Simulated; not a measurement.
Relaxation of CH₆N₂OS (11 atoms, charge 0, multiplicity 1), to a largest force component of 0.015 eV/Å in at most 40 steps.

Computed with RKS B3LYP-D4/STO-3G.

```xyz
11
Properties=species:S:1:pos:R:3
N -1.005 0.598 0.308
C 0.145 0.117 -0.225
N 0.572 -0.752 0.773
O 1.140 1.156 -0.342
S -0.125 -0.749 -1.758
H -1.198 0.113 1.188
H -1.773 0.180 -0.296
H -0.171 -1.294 1.030
H 1.241 -1.389 0.371
H 1.677 0.941 0.412
H -1.336 -1.215 -1.360
```

Problem. Where does it end, and by what steps?

Solution. The run converged. Limits of this set-up: minimal basis. After 32 steps the energy has fallen by 2.633 eV; H8 moved furthest, 1.67 Å. The start is strongly strained (largest force component 9 eV/Å).

```json
{"step": "0", "energy less start (eV)": "0.0000", "largest force component (eV/Å)": "8.760", "accepted": "yes"}
{"step": "2", "energy less start (eV)": "-2.2589", "largest force component (eV/Å)": "0.929", "accepted": "yes"}
{"step": "4", "energy less start (eV)": "-2.3634", "largest force component (eV/Å)": "1.017", "accepted": "yes"}
{"step": "6", "energy less start (eV)": "-2.4049", "largest force component (eV/Å)": "0.249", "accepted": "yes"}
{"step": "8", "energy less start (eV)": "-2.4122", "largest force component (eV/Å)": "0.532", "accepted": "yes"}
{"step": "10", "energy less start (eV)": "-2.3891", "largest force component (eV/Å)": "1.294", "accepted": "no"}
{"step": "12", "energy less start (eV)": "-2.4484", "largest force component (eV/Å)": "0.171", "accepted": "yes"}
{"step": "14", "energy less start (eV)": "-2.4535", "largest force component (eV/Å)": "0.072", "accepted": "yes"}
{"step": "16", "energy less start (eV)": "-2.4552", "largest force component (eV/Å)": "0.115", "accepted": "yes"}
{"step": "18", "energy less start (eV)": "-2.4568", "largest force component (eV/Å)": "0.213", "accepted": "yes"}
{"step": "20", "energy less start (eV)": "-2.4612", "largest force component (eV/Å)": "0.398", "accepted": "yes"}
{"step": "22", "energy less start (eV)": "-2.5017", "largest force component (eV/Å)": "0.238", "accepted": "yes"}
{"step": "24", "energy less start (eV)": "-2.5232", "largest force component (eV/Å)": "1.477", "accepted": "no"}
{"step": "26", "energy less start (eV)": "-2.5869", "largest force component (eV/Å)": "0.202", "accepted": "yes"}
{"step": "28", "energy less start (eV)": "-2.6313", "largest force component (eV/Å)": "0.047", "accepted": "yes"}
{"step": "30", "energy less start (eV)": "-2.6330", "largest force component (eV/Å)": "0.018", "accepted": "yes"}
{"step": "32", "energy less start (eV)": "-2.6332", "largest force component (eV/Å)": "0.007", "accepted": "yes"}
```

```xyz
11
Properties=species:S:1:pos:R:3
N -0.790 0.797 0.628
C 0.054 -0.114 -0.253
N 0.345 -1.331 0.633
O 1.233 0.652 -0.656
S -0.692 -0.717 -1.840
H -1.526 0.169 1.060
H -1.347 1.410 -0.034
H 1.139 -1.832 0.136
H 0.831 -0.921 1.486
H 1.324 1.284 0.150
H -1.406 -1.691 -1.210
```

Whether the end is a true minimum wasn't checked by a vibrational analysis.

Run time: 90 s on 1 thread of Arm Neoverse V1, on a shared host, peak memory 0.14 GiB.
